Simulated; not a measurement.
The input, for the program:

```yaml
crystal:
  periodic: [false, false, false]
  atoms:
    - {symbol: Li, position_ang: [0.000000, 0.000000, 0.000000]}
    - {symbol: H, position_ang: [0.000000, 0.000000, 1.703400]}
basis:
  gaussian: {orbitals: cc-pVTZ}
total_charge: -1
magnetization: {spin_polarized: true, initial_magnetization: 1}
correlation: {method: bccd, electrons: outside_noble_gas}
```

```sh
$ dft run in.yaml --threads 1 --pin off --events-out ev --progress --plain --max-ram 2393MiB
```

**Question.** Roughly how long does this take on 1 thread of Arm Neoverse V1, shared host, and how much host memory?

**Answer.** 0.84 s wall and 0.09 GiB.

```
237 factors; integrals over basis functions are off by at most 1.5e-3 eV
mean field evaluation 1: about -216.8438 eV, gradient 3.4e0 eV
mean field evaluation 2: about -216.8504 eV, gradient 3.4e0 eV
mean field evaluation 4: about -217.3797 eV, gradient 8.7e-1 eV
mean field evaluation 8: about -217.4411 eV, gradient 1.0e-2 eV
mean field evaluation 16: about -217.3709 eV, gradient 8.8e-1 eV
mean field evaluation 32: about -217.4287 eV, gradient 1.7e0 eV
mean field evaluation 64: about -215.2882 eV, gradient 7.1e-4 eV
mean field evaluation 96: about -213.9546 eV, gradient 3.1e-2 eV
mean field evaluation 128: about -216.4169 eV, gradient 7.8e-1 eV
mean field evaluation 160: about -214.1587 eV, gradient 5.4e-4 eV
mean field -217.44114961 eV, -7.9908148612 hartree, gradient 5.4e-6 eV, S^2 0.750471; 8 other end points of the search recorded, 0 dependent functions left out
determinant -217.44114961 eV, -7.9908148612 hartree, with singles and doubles -218.50367401 eV, -8.0298619129 hartree
determinant -216.40892736 eV, -7.9528813932 hartree, with singles and doubles -217.51510881 eV, -7.9935328118 hartree
determinant -215.28823487 eV, -7.9116967040 hartree, with singles and doubles -216.39461526 eV, -7.9523554334 hartree
determinant -214.16312950 eV, -7.8703498440 hartree, with singles and doubles -214.69269202 eV, -7.8898109077 hartree
determinant -214.15867806 eV, -7.8701862567 hartree, with singles and doubles -214.53704873 eV, -7.8840911224 hartree
determinant -213.95465116 eV, -7.8626884064 hartree, with singles and doubles -215.12568037 eV, -7.9057229362 hartree
1 core orbitals not correlated: weight in the atoms' cores, before any rotation towards them, 1.000 or more for the frozen orbitals, at most 0.000 for the correlated occupied ones
reference -217.44114961 eV, -7.9908148612 hartree; 2, 1 occupied and 41, 42 virtual orbitals, 237 factors
second order -0.77286515 eV of doubles, -0.00000000 eV of singles
cycle   1  -1.01790780 eV  change   -5.5e-2 eV  update   1.5e-2
cycle   2  -1.02113639 eV  change   -3.2e-3 eV  update   4.8e-3
cycle   3  -1.02206901 eV  change   -9.3e-4 eV  update   2.5e-3
cycle   4  -1.02252466 eV  change   -4.6e-4 eV  update   1.0e-3
cycle   5  -1.02269397 eV  change   -1.7e-4 eV  update   5.2e-4
cycle   6  -1.02267907 eV  change    1.5e-5 eV  update   2.0e-4
cycle   7  -1.02269382 eV  change   -1.5e-5 eV  update   7.0e-5
cycle   8  -1.02269983 eV  change   -6.0e-6 eV  update   2.6e-5
cycle   9  -1.02269655 eV  change    3.3e-6 eV  update   9.0e-6
cycle  10  -1.02269557 eV  change    9.8e-7 eV  update   2.9e-6
Total energy: -218.46384518 eV, -8.0283982302 hartree
```
